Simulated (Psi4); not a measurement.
**Si2H5Cl (SMILES [SiH3][SiH2]Cl) at MP3/cc-pVDZ**

Aim: the vertical singlet–triplet gap of Si2H5Cl at MP3/cc-pVDZ, from 2 runs. 

The calculation is run with Psi4 1.11.

### Step 1. The system as given

Si2H5Cl has 8 atoms, charge 0, and is taken as a singlet. As SMILES, `[SiH3][SiH2]Cl`. The shape is that of a PBE0-D4/def2-TZVP optimisation.

Bond lengths: Si1–Si2 2.338 Å, Si2–Cl3 2.065 Å, Si1–H4 1.488 Å, Si1–H5 1.486 Å, Si1–H6 1.486 Å, Si2–H7 1.485 Å, Si2–H8 1.485 Å. Some angles: Si1–Si2–Cl3 108.7°, Si1–Si2–H7 111.9°, Si1–Si2–H8 111.8°, Cl3–Si2–H7 107.7°, Cl3–Si2–H8 107.7°, Si2–Si1–H4 109.6°, Si2–Si1–H5 109.6°, Si2–Si1–H6 109.6°, H7–Si2–H8 108.8°, H4–Si1–H5 109.3°.

### Step 2. The energy at MP3/cc-pVDZ

Input file calc.py:

```python
import psi4

psi4.set_memory(2200000000)
psi4.set_num_threads(1)
psi4.set_output_file('psi4.out', False)

m = psi4.geometry("""
0 1
Si    -1.33509151     1.66636050    -0.73756011
Si     1.08356896    -1.77407489     0.61586174
Cl     4.59505804    -0.47791174     1.71587132
H     -3.87960773     0.77497668    -1.53634734
H     -0.06481761     2.91150104    -2.91017823
H     -1.61477097     3.50676477     1.36457123
H     -0.07899055    -3.06664756     2.81833754
H      1.46869514    -3.64887217    -1.43600288
units au
symmetry c1
""")

options = {'basis': 'cc-pVDZ', 'puream': True, 'e_convergence': 1e-09, 'd_convergence': 1e-08, 'scf_type': 'pk', 'num_frozen_docc': 15, 'mp_type': 'conv'}
psi4.set_options(options)

energy_value = psi4.energy("mp3", molecule=m)
print('E =', round(energy_value, 9))
```

The run is started by

```bash
python calc.py
```

psi4.out:

```text
[...]
  Running in c1 symmetry.
[...]
  Nuclear repulsion =  191.508261892085386
[...]
  Multiplicity = 1
[...]
  Nalpha       = 25
  Nbeta        = 25
[...]
    Number of basis functions: 79
[...]
   @RHF iter   1: -1040.27656808821962   -5.10498e-01   2.19398e-03 ADIIS/DIIS
[...]
   @RHF iter  10: -1040.31676903306425   -9.09495e-12   8.47796e-09 DIIS
[...]
    Orbital Energies [Eh]
    ---------------------
    Doubly Occupied:
       1A   -104.821955     2A    -68.824977     3A    -68.787656
       4A    -10.550971     5A     -8.018031     6A     -8.015463
       7A     -8.015461     8A     -6.172479     9A     -6.139376
      10A     -4.279232    11A     -4.277585    12A     -4.277452
      13A     -4.245118    14A     -4.245074    15A     -4.245067
      16A     -1.096800    17A     -0.764321    18A     -0.685805
      19A     -0.532221    20A     -0.530562    21A     -0.494931
      22A     -0.490245    23A     -0.486452    24A     -0.447446
      25A     -0.402600
[...]
  @RHF Final Energy: -1040.31676903306425
   => Energetics <=
    Nuclear Repulsion Energy =            191.5082618920853861
    One-Electron Energy =               -1821.9555025295771884
    Two-Electron Energy =                 590.1304716044276120
    Total Energy =                      -1040.3167690330642472
[...]
 Multipole Moments:
 ------------------------------------------------------------------------------------
     Multipole            Electronic (a.u.)      Nuclear  (a.u.)        Total (a.u.)
 ------------------------------------------------------------------------------------
 L = 1.  Multiply by 2.5417464519 to convert [e a0] to [Debye]
 Dipole X            :          6.8096595           -7.4416977           -0.6320382
 Dipole Y            :         -0.9959054            0.8721677           -0.1237377
 Dipole Z            :          2.6180656           -2.8305720           -0.2125064
 Magnitude           :                                                    0.6781905
[...]
	SCS-MP2 Total Energy (a.u.)        : -1040.66340836909944
	SOS-MP2 Total Energy (a.u.)        : -1040.66785370652906
[...]
	SOS-PI-MP2 Total Energy (a.u.)     : -1040.69486021987245
[...]
	MP2 Total Energy (a.u.)            : -1040.65451769423953
[...]
	SCS-MP3 Total Energy (a.u.)        : -1040.67536178281375
[...]
	MP3 Total Energy (a.u.)            : -1040.70233134909677
[...]
```

On the terminal:

```text
E = -1040.702331349
```

Run time: 20 s. Hardware: 1 thread of AMD EPYC 7R43 (Zen 3), shared host; peak memory 0.48 GiB.

### Step 3. The triplet at the same level

Input file input.json:

```json
{
 "schema_name": "qcschema_input",
 "schema_version": 1,
 "molecule": {
  "schema_name": "qcschema_molecule",
  "schema_version": 2,
  "symbols": ["Si", "Si", "Cl", "H", "H", "H", "H", "H"],
  "geometry": [-1.33509151, 1.6663605, -0.73756011, 1.08356896, -1.77407489, 0.61586174, 4.59505804, -0.47791174, 1.71587132, -3.87960773, 0.77497668, -1.53634734, -0.06481761, 2.91150104, -2.91017823, -1.61477097, 3.50676477, 1.36457123, -0.07899055, -3.06664756, 2.81833754, 1.46869514, -3.64887217, -1.43600288],
  "molecular_charge": 0,
  "molecular_multiplicity": 3,
  "fix_symmetry": "c1"
 },
 "driver": "energy",
 "model": {
  "method": "mp3",
  "basis": "cc-pVDZ"
 },
 "keywords": {
  "reference": "uhf",
  "puream": true,
  "e_convergence": 1e-09,
  "d_convergence": 1e-08,
  "scf_type": "pk",
  "num_frozen_docc": 15,
  "maxiter": 100,
  "mp_type": "conv"
 }
}
```

The run is started by

```bash
psi4 --qcschema input.json -n 1 --memory 2200MB
```

stdout:

```text
[...]
  Running in c1 symmetry.
[...]
  Nuclear repulsion =  191.508261892085386
[...]
  Multiplicity = 3
[...]
  Nalpha       = 26
  Nbeta        = 24
[...]
    Number of basis functions: 79
[...]
   @UHF iter   1: -1040.03126851251500   -2.65198e-01   2.18074e-03 DIIS/ADIIS
[...]
   @UHF iter  19: -1040.08721826434544   -6.59384e-12   8.61872e-09 DIIS
[...]
   @S^2 Observed:                2.010234515E+00
[...]
    Orbital Energies [Eh]
    ---------------------
    Alpha Occupied:
       1A   -104.812281     2A    -68.848277     3A    -68.847800
       4A    -10.542851     5A     -8.012215     6A     -8.007230
       7A     -8.005605     8A     -6.194005     9A     -6.193000
      10A     -4.306223    11A     -4.304030    12A     -4.299619
      13A     -4.298035    14A     -4.297446    15A     -4.296108
      16A     -1.103789    17A     -0.828872    18A     -0.707430
      19A     -0.556825    20A     -0.545999    21A     -0.528996
      22A     -0.517900    23A     -0.514887    24A     -0.449557
      25A     -0.445638    26A     -0.164847
    Alpha Virtual:
[...]
  @UHF Final Energy: -1040.08721826434544
   => Energetics <=
    Nuclear Repulsion Energy =            191.5082618920853861
    One-Electron Energy =               -1820.9892644040355663
    Two-Electron Energy =                 589.3937842476046853
    Total Energy =                      -1040.0872182643456654
  UHF NO Occupations:
  HONO-2 :   24  A 1.9977527
  HONO-1 :   25  A 1.0000000
[...]
 Multipole Moments:
 ------------------------------------------------------------------------------------
     Multipole            Electronic (a.u.)      Nuclear  (a.u.)        Total (a.u.)
 ------------------------------------------------------------------------------------
 L = 1.  Multiply by 2.5417464519 to convert [e a0] to [Debye]
 Dipole X            :          6.6323321           -7.4416977           -0.8093656
 Dipole Y            :         -0.5853004            0.8721677            0.2868673
 Dipole Z            :          2.4972316           -2.8305720           -0.3333404
 Magnitude           :                                                    0.9211304
[...]
	SCS-MP2 Total Energy (a.u.)        : -1040.42652711901837
	SOS-MP2 Total Energy (a.u.)        : -1040.42904525151562
[...]
	SOS-PI-MP2 Total Energy (a.u.)     : -1040.45533963514413
[...]
	MP2 Total Energy (a.u.)            : -1040.42149085402389
[...]
	SCS-MP3 Total Energy (a.u.)        : -1040.43811895849649
[...]
	MP3 Total Energy (a.u.)            : -1040.46785821193589
[...]
```

The result, in JSON:

```text
{
 "driver": "energy",
 "model": {
  "method": "mp3",
  "basis": "cc-pVDZ"
 },
 "success": true,
 "return_result": -1040.467858211936,
 "properties": {
  "calcinfo_nbasis": 79,
  "calcinfo_nmo": 79,
  "calcinfo_nalpha": 26,
  "calcinfo_nbeta": 24,
  "calcinfo_natom": 8,
  "nuclear_repulsion_energy": 191.5082618920854,
  "return_energy": -1040.467858211936,
  "scf_one_electron_energy": -1820.9892644040356,
  "scf_two_electron_energy": 589.3937842476047,
  "scf_dipole_moment": [-0.8093655850075105, 0.2868672547066262, -0.333340410115075],
  "scf_total_energy": -1040.0872182643454,
  "scf_iterations": 19,
  "mp2_same_spin_correlation_energy": -0.07132875339358152,
  "mp2_opposite_spin_correlation_energy": -0.2629438362847729,
  "mp2_singles_energy": 0.0,
  "mp2_doubles_energy": -0.33427258967835444,
  "mp2_correlation_energy": -0.33427258967844864,
  "mp2_total_energy": -1040.421490854024
 }
}
```

It took 24 s on 1 thread of AMD EPYC 7R43 (Zen 3), shared host; peak memory 0.44 GiB.

### Step 4. Summary of results

At MP3/cc-pVDZ, 15 core orbitals frozen:

| quantity | value |
| --- | --- |
| singlet: total energy | -1040.70233 Eh |
| singlet: HOMO energy (Hartree–Fock orbitals) | -10.96 eV |
| singlet: LUMO energy (Hartree–Fock orbitals) | 3.02 eV |
| singlet: HOMO–LUMO gap (Hartree–Fock orbitals) | 13.98 eV |
| singlet: correlation energy (15 core orbitals frozen) | -385.6 mEh |
| triplet: total energy | -1040.46786 Eh |
| triplet: HOMO energy (Hartree–Fock orbitals) (highest over α and β) | -4.49 eV |
| triplet: LUMO energy (Hartree–Fock orbitals) (lowest over α and β) | -2.53 eV |
| triplet: correlation energy (15 core orbitals frozen) | -380.6 mEh |
| triplet: ⟨S²⟩ of the reference determinant | 2.010 |
| vertical energy of the triplet above the singlet | 6.380 eV |

In words: At this shape the triplet lies 6.38 eV (147 kcal/mol) above the singlet.
